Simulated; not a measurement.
## Nudged elastic band run: C$_{3}$H$_{4}$O$_{2}$

Input:

```yaml
crystal:
  periodic: [false, false, false]
  atoms:
    - { symbol: O, position_ang: [0.612011, -0.320947, 1.895931] }
    - { symbol: C, position_ang: [1.041316, -0.142292, 0.773833] }
    - { symbol: C, position_ang: [0.178687, -0.272921, -0.469701] }
    - { symbol: C, position_ang: [-1.163373, 0.443134, -0.325542] }
    - { symbol: O, position_ang: [-1.709058, 1.039281, -1.226584] }
    - { symbol: H, position_ang: [2.118237, 0.153179, 0.59277] }
    - { symbol: H, position_ang: [-0.069425, -1.355641, -0.568478] }
    - { symbol: H, position_ang: [0.688166, 0.046965, -1.399173] }
    - { symbol: H, position_ang: [-1.607961, 0.363143, 0.709844] }
basis:
  gaussian: { orbitals: def2-SVP }
hamiltonian:
  xc: pbe
  dispersion: d4
neb:
  order_check: false
  images: 5
  f_tol: 0.5
  max_iterations: 60
  final_atoms:
    - { symbol: O, position_ang: [0.91928821, 0.50358064, 1.72404247] }
    - { symbol: C, position_ang: [0.98749882, -0.28724389, 0.80451679] }
    - { symbol: C, position_ang: [0.24563226, -0.09298792, -0.50722749] }
    - { symbol: C, position_ang: [-1.21324968, 0.31154194, -0.2982457] }
    - { symbol: O, position_ang: [-2.12520119, -0.07124954, -0.99607867] }
    - { symbol: H, position_ang: [1.60260281, -1.23400871, 0.88262559] }
    - { symbol: H, position_ang: [0.31129047, -0.96406127, -1.1877781] }
    - { symbol: H, position_ang: [0.72614192, 0.77678792, -1.01400754] }
    - { symbol: H, position_ang: [-1.36540362, 1.01154183, 0.57505266] }
  initial_path:
    images:
      - { positions_ang: [[0.612011, -0.320947, 1.895931], [1.041316, -0.142292, 0.773833], [0.178687, -0.272921, -0.469701], [-1.163373, 0.443134, -0.325542], [-1.709058, 1.039281, -1.226584], [2.118237, 0.153179, 0.59277], [-0.069425, -1.355641, -0.568478], [0.688166, 0.046965, -1.399173], [-1.607961, 0.363143, 0.709844]] }
      - { positions_ang: [[0.58479244, -0.24126283, 1.89508112], [1.01588444, -0.17361251, 0.774282], [0.1746245, -0.23133966, -0.48634045], [-1.14469037, 0.43424826, -0.32691166], [-1.83944618, 0.76220783, -1.1793624], [2.08820351, -0.06699221, 0.61974142], [0.00215115, -1.2901454, -0.68285811], [0.72372549, 0.19799897, -1.33282923], [-1.51664498, 0.56279856, 0.70209729]] }
      - { positions_ang: [[0.55757388, -0.16157865, 1.89423125], [0.99045288, -0.20493303, 0.774731], [0.170562, -0.18975833, -0.50297989], [-1.12600775, 0.42536252, -0.32828132], [-1.96983435, 0.48513466, -1.13214079], [2.05817003, -0.28716343, 0.64671285], [0.07372729, -1.22464981, -0.79723821], [0.75928499, 0.34903295, -1.26648546], [-1.42532896, 0.76245411, 0.69435059]] }
      - { positions_ang: [[0.53035532, -0.08189448, 1.89338137], [0.96502131, -0.23625354, 0.77517999], [0.1664995, -0.14817699, -0.51961934], [-1.10732512, 0.41647678, -0.32965098], [-2.10022253, 0.20806149, -1.08491919], [2.02813654, -0.50733464, 0.67368427], [0.14530344, -1.15915421, -0.91161832], [0.79484448, 0.50006692, -1.20014169], [-1.33401294, 0.96210967, 0.68660388]] }
      - { positions_ang: [[0.65999961, 0.11326389, 1.83693507], [0.97251382, -0.25325033, 0.78495892], [0.19287709, -0.12978063, -0.51548872], [-1.14263331, 0.3814985, -0.31918255], [-2.10854875, 0.11495781, -1.05530568], [1.88629197, -0.74955933, 0.74333138], [0.20063245, -1.09412323, -1.00367158], [0.77194362, 0.59230726, -1.13809697], [-1.3444765, 0.97858706, 0.64942014]] }
      - { positions_ang: [[0.78964391, 0.30842227, 1.78048877], [0.98000632, -0.27024711, 0.79473785], [0.21925468, -0.11138428, -0.5113581], [-1.17794149, 0.34652022, -0.30871413], [-2.11687497, 0.02185414, -1.02569218], [1.74444739, -0.99178402, 0.81297848], [0.25596146, -1.02909225, -1.09572484], [0.74904277, 0.68454759, -1.07605226], [-1.35494006, 0.99506444, 0.6122364]] }
      - { positions_ang: [[0.91928821, 0.50358064, 1.72404247], [0.98749882, -0.28724389, 0.80451679], [0.24563226, -0.09298792, -0.50722749], [-1.21324968, 0.31154194, -0.2982457], [-2.12520119, -0.07124954, -0.99607867], [1.60260281, -1.23400871, 0.88262559], [0.31129047, -0.96406127, -1.1877781], [0.72614192, 0.77678792, -1.01400754], [-1.36540362, 1.01154183, 0.57505266]] }
```

Run as:

```bash
$ dft run input.yaml --threads 1 --pin off --max-ram 2048MiB --backend cpu --events-out ev --progress --plain --runs-dir out
```

Output, in part (warnings, iteration lines, the closing report on the highest movable image, with atoms numbered from 0):

```
NEB end point (image 0): max|allowed force component| = 9.859e-3 eV/Å (the criterion of neb.relax_end_points is 1.000e-1)
NEB end point (image 6): max|allowed force component| = 1.049e-2 eV/Å (the criterion of neb.relax_end_points is 1.000e-1)
NEB iter   1: max|band force component| = 6.611e0 eV/Å  barrier→ = 0.5502 eV  barrier← = 0.5502 eV  Δτ_max = 0.1436 Å  (197 SCF iters)
NEB iter   2: max|band force component| = 2.198e0 eV/Å  barrier→ = 0.2281 eV  barrier← = 0.2280 eV  Δτ_max = 0.1557 Å  (170 SCF iters)
NEB iter   3: max|band force component| = 1.801e0 eV/Å  barrier→ = 0.1664 eV  barrier← = 0.1664 eV  Δτ_max = 0.0780 Å  (182 SCF iters)
NEB iter   4: max|band force component| = 9.828e-1 eV/Å  barrier→ = 0.0483 eV  barrier← = 0.0483 eV  Δτ_max = 0.0184 Å  (148 SCF iters)
NEB iter   5: max|band force component| = 4.422e-1 eV/Å  barrier→ = 0.0370 eV  barrier← = 0.0370 eV  CI = image 3  Δτ_max = 0.0000 Å  (305 SCF iters)
Total energy: -7255.73886753 eV, -266.6434852652 hartree
Atom 0 at     0.553755    -0.141456     1.927833 Å, force    -0.010723     0.028328    -0.036774 eV/Å
Atom 1 at     1.013383    -0.254837     0.809469 Å, force    -0.107776    -0.004366     0.039164 eV/Å
Atom 2 at     0.188523    -0.168128    -0.462144 Å, force     0.381910    -0.017716     0.077000 eV/Å
Atom 3 at    -1.202783     0.407114    -0.302490 Å, force    -0.440440     0.112827    -0.115537 eV/Å
Atom 4 at    -2.075692     0.284840    -1.139284 Å, force     0.111713    -0.068995     0.016863 eV/Å
Atom 5 at     2.119611    -0.441252     0.654166 Å, force    -0.003842    -0.030915    -0.048747 eV/Å
Atom 6 at     0.136236    -1.175420    -0.933967 Å, force    -0.047614     0.002403    -0.000934 eV/Å
Atom 7 at     0.749868     0.442879    -1.207958 Å, force    -0.035939     0.014674    -0.015839 eV/Å
Atom 8 at    -1.394302     1.000161     0.637275 Å, force     0.152709    -0.036240     0.084805 eV/Å
Dipole moment:     0.503399    -0.036206    -0.214192 e Å
```

It converged. The threshold of 0.5 eV/Å is loose, so the images may lie well off the minimum-energy path. The order of the stationary point at the top wasn't checked.

Final band (atoms are numbered from 1 in the order of the input):

```json
{"image": "0", "path coordinate (Å)": "0.00", "energy (kcal/mol)": "0.0", "dihedral H6–C2–C3–H7 (°)": "112"}
{"image": "1", "path coordinate (Å)": "0.48", "energy (kcal/mol)": "0.3", "dihedral H6–C2–C3–H7 (°)": "96"}
{"image": "2", "path coordinate (Å)": "0.96", "energy (kcal/mol)": "0.7", "dihedral H6–C2–C3–H7 (°)": "81"}
{"image": "3", "path coordinate (Å)": "1.44", "energy (kcal/mol)": "0.9", "dihedral H6–C2–C3–H7 (°)": "69"}
{"image": "4", "path coordinate (Å)": "1.93", "energy (kcal/mol)": "0.5", "dihedral H6–C2–C3–H7 (°)": "49"}
{"image": "5", "path coordinate (Å)": "2.41", "energy (kcal/mol)": "0.2", "dihedral H6–C2–C3–H7 (°)": "27"}
{"image": "6", "path coordinate (Å)": "2.89", "energy (kcal/mol)": "0.0", "dihedral H6–C2–C3–H7 (°)": "6"}
```

Time of the run: 62 s on 1 thread of Arm Neoverse V2, on a shared host, peak memory 0.11 GiB.
